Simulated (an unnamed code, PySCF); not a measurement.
Species: C₄H₁₀O, charge 0, multiplicity 1. SMILES: COC(C)C
Geometry from a B3LYP-D3(BJ)/def2-TZVP (unnamed code) optimisation:
```xyz
15

C     -0.1469     1.5674     0.1858
C     -0.4585     0.0755     0.2483
C     -1.7711    -0.2620    -0.4354
O      0.5451    -0.7063    -0.3968
C      1.7693    -0.7879     0.2970
H      0.7860     1.8099     0.6955
H     -0.9432     2.1408     0.6641
H     -0.0656     1.8890    -0.8545
H     -0.5108    -0.2339     1.3034
H     -1.7280     0.0185    -1.4896
H     -1.9690    -1.3321    -0.3733
H     -2.5977     0.2754     0.0320
H      2.3021     0.1694     0.3228
H      2.3875    -1.5139    -0.2296
H      1.6207    -1.1310     1.3296
```

PBE beside other levels, property by property. Cores are frozen in the correlated levels unless marked. UHF or UKS for open shells. Spin-orbit coupling is left out. Non-relativistic. CBS(X,Y): correlation extrapolated as X^-3; Hartree-Fock from the larger set. The bracket is a focal-point correction in the basis named. Rows marked 298 K are enthalpies with B3LYP-D3(BJ) harmonic zero-point and thermal terms from PySCF. Enthalpies of formation rest on the atoms' values in the G2/97 table (older ones for B and Si), with no core term in the frozen-core levels. Vertical energies are electronic, to the SCF solution reached for that spin. The coupled-cluster column (unnamed code) is a level with limits of its own: (a) RI-MP2/CBS(cc-pVTZ,cc-pVQZ)+[CCSD(T)-MP2]/cc-pVDZ; (b) RI-MP2/CBS(aug-cc-pVTZ,aug-cc-pVQZ)+[CCSD(T)-MP2]/aug-cc-pVTZ; (c) RI-MP2/CBS(cc-pVTZ,cc-pVQZ)+[CCSD(T)-MP2]/cc-pVTZ; (d) CCSD(T)/CBS(cc-pVTZ,cc-pVQZ).

```
property                                                                     PBE/def2-TZVPD (unnamed code)  r2SCAN-D4/def2-TZVPD (unnamed code + dftd4)  wB97M-V/def2-TZVPD (unnamed code)  B2PLYP-D3(BJ)/def2-TZVPD (unnamed code + dftd3)  coupled cluster  measured
---------------------------------------------------------------------------  -----------------------  -------------------------------------  ---------------------------  -----------------------------------------  ---------------  --------
C-O bond dissociation enthalpy, 298 K, to CC(C)[O] + [CH3] (CH3) (kcal/mol)                     78.9                                   74.4                         82.6                                       80.6         86.2 (a)         -
vertical triplet-singlet gap (eV)                                                               6.21                                   6.47                         7.03                                       6.85         6.88 (b)         -
vertical ionisation energy to the doublet (eV)                                                  9.24                                   9.32                         9.63                                       9.64         9.88 (b)         -
enthalpy of formation at 298 K by atomisation (kcal/mol)                                       -76.7                                  -59.4                        -60.0                                      -45.1        -57.8 (d)     -60.2
C-O bond dissociation enthalpy, 298 K, to C[CH]C + C[O] (kcal/mol)                              77.4                                   74.9                         83.5                                       81.5         87.2 (c)         -
```

Measured values: CRC Handbook, as tabulated in the package chemicals; they hold spin-orbit effects, and any other conformers, which all levels lack, and core correlation, which the frozen-core levels lack. This is an older compilation, not checked against later work.

As the rows show:
- C-O bond dissociation enthalpy, 298 K, to CC(C)[O] + [CH3] (CH3): PBE lies 7.3 kcal/mol below coupled cluster.
- vertical triplet-singlet gap: PBE lies 0.67 eV below coupled cluster.
- vertical ionisation energy to the doublet: PBE lies 0.64 eV below coupled cluster.
- enthalpy of formation at 298 K by atomisation: PBE lies 16.5 kcal/mol below the measured value.
- C-O bond dissociation enthalpy, 298 K, to C[CH]C + C[O]: PBE lies 9.8 kcal/mol below coupled cluster.
